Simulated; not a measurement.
Start from `C=C=CS` and change one atom or group to get `C=C=CCF`.

PBE0-D4/def2-TZVP geometries, multiplicity 1. Each molecule was computed in one conformer, which needn't be the lowest.

```
                                          property  `C=C=CS`
           HOMO–LUMO gap (ωB97M-V/def2-TZVPP) / eV     10.33
              HOMO–LUMO gap (PBE0/def2-TZVPP) / eV      6.12
  size of the dipole moment (B3LYP/def2-TZVPP) / D      0.94
               LUMO energy (B3LYP/def2-TZVPP) / eV     -0.53
    size of the dipole moment (PBE/def2-TZVPP) / D      0.91
size of the dipole moment (ωB97M-V/def2-TZVPP) / D      1.01
```

(1) Give the same properties after the change, and the shifts. (Estimate.)

Results:

(1) Computed: 
| property | `C=C=CCF` | shift |
| --- | --- | --- |
| HOMO–LUMO gap (ωB97M-V/def2-TZVPP) / eV | 12.15 | 1.82 |
| HOMO–LUMO gap (PBE0/def2-TZVPP) / eV | 7.82 | 1.70 |
| size of the dipole moment (B3LYP/def2-TZVPP) / D | 1.92 | 0.98 |
| LUMO energy (B3LYP/def2-TZVPP) / eV | -0.29 | 0.24 |
| size of the dipole moment (PBE/def2-TZVPP) / D | 1.78 | 0.87 |
| size of the dipole moment (ωB97M-V/def2-TZVPP) / D | 1.93 | 0.92 |

With PBE0 the HOMO falls by 1.43 eV and the LUMO rises by 0.28 eV, so the gap widens by about 1.71 eV. PBE moves the HOMO by -1.34 eV and ωB97M-V by -1.55 eV. The zero-point energy changes by 57.0 kJ/mol with +6 modes. Dipoles are sizes alone; their direction can turn.

B3LYP here is the variant with VWN-RPA as its local correlation; programs differ in this.

Positive LUMOs are unbound, so they and the gaps depend on the basis.

Wall times of runs on species here (8 to 10 atoms): PBE0-D4/def2-TZVPP single point (2 runs), 2 to 2.2 s each; B97M-V/def2-TZVPP single point (2 runs), 7 to 7.5 s each; wB97M-V/def2-TZVPP single point (2 runs), 8 to 9 s each; PBE0-D4/def2-TZVP relaxation (2 runs), 19 to 32 s each; PBE0-D4/def2-TZVP vibrational analysis (2 runs), 81 s to 1.7 min each. They ran on 2 to 4 threads of Arm Neoverse V2 (where recorded). Some hosts were shared, so the times are rough. The program was a development build.
